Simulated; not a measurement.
Correlation energies of C5H7N, SMILES `Cn1cccc1` by basis set

| atom | x (Å) | y (Å) | z (Å) |
| --- | --- | --- | --- |
| C1 | -0.3938 | 1.4941 | -1.0402 |
| N2 | -0.1333 | 0.3360 | -0.2286 |
| C3 | 0.1671 | 0.3558 | 1.1014 |
| C4 | 0.4443 | -0.9275 | 1.5007 |
| C5 | 0.3109 | -1.7557 | 0.3618 |
| C6 | -0.0426 | -0.9450 | -0.6875 |
| H7 | 0.5286 | 1.9140 | -1.4521 |
| H8 | -0.8895 | 2.2585 | -0.4412 |
| H9 | -1.0540 | 1.2239 | -1.8647 |
| H10 | 0.1559 | 1.2814 | 1.6552 |
| H11 | 0.7014 | -1.2355 | 2.5020 |
| H12 | 0.4451 | -2.8250 | 0.3161 |
| H13 | -0.2402 | -1.1749 | -1.7228 |

Charge 0, multiplicity 1. The geometry is a stationary point of PBE0-D4/def2-TZVP. Frozen core, restricted reference. CBS rows extrapolate triple and quadruple zeta; past MP2 they add the triple-zeta difference.

```csv
basis,HF (Eh),MP2 corr.
def2-SVP,-247.66240,-0.83605
def2-TZVPP,-247.93391,-1.02003
def2-QZVPP,-247.94503,-1.08539
```

(1) Estimate the CCSD correlation energy and the (T) correction in each basis where they were run (hartree).

## Answers

(1) 
```csv
basis,CCSD corr.,(T)
def2-SVP,-0.87884,-0.03435
def2-TZVPP,-1.04628,-0.05139
CBS(def2),-1.16006,as TZ
```

Wall times of runs on this molecule (13 atoms): PBE0-D4/def2-SVP single point, 1.1 s; PBE0-D4/def2-QZVPP single point, 9 s; PBE0-D4/def2-TZVP relaxation, 25 s; PBE0-D4/def2-TZVP vibrational analysis, 3.4 min. They ran on 4 threads of Arm Neoverse V2. The hosts were shared with other jobs. The program was a development build.
